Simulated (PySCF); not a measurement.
Gas-phase reaction: 2 ethylsilane + 2 CH3SiF3 + vinylsilane → 3 (CH3)2SiF2 + 2 CH3SiH2

Computed with PySCF and rigid-rotor harmonic-oscillator thermochemistry at 1 bar. † marks an energy on the PBE0/def2-TZVP geometry and frequencies; other levels use their own. CCSD(T) freezes the core. 6-31G* has spherical d functions here. Open shells (unrestricted): CH3SiH2 (multiplicity 2); the rest are closed-shell singlets. CH3SiH2: computed as isolated molecules; such fragments, hydroxides, amides, oligomers or adducts are transient or little studied in the gas. CCSD(T) isn't extrapolated to the basis-set limit. The harmonic model lacks anharmonicity and excited electronic states, which grow with temperature; levels with a mode under 35 cm⁻¹ are left out. Internal rotation in ethylsilane, CH3SiF3, vinylsilane, (CH3)2SiF2, CH3SiH2 is treated as a harmonic vibration of one conformer, which makes the entropy rough.

```
level              ΔE electronic, kJ  ΔH°(298 K), kJ  ΔS°(298 K), J/K  ΔG°(1000 K), kJ
-----------------  -----------------  --------------  ---------------  ---------------
BLYP/def2-TZVP†                   23              35               37              -10
CCSD(T)/def2-SVP†                 49              61               37               16
HF/6-31G*                        -21             -10               38              -55
M06-2X/def2-TZVP†                  7              20               37              -25
PBE/def2-SVP                       0              14               38              -32
PBE0/def2-SVP†                    -9               3               37              -42
r2SCAN/def2-TZVP†                -20              -8               37              -53
```
ΔH° is lowest at HF/6-31G* and highest at CCSD(T)/def2-SVP†. No reference value is set beside these.
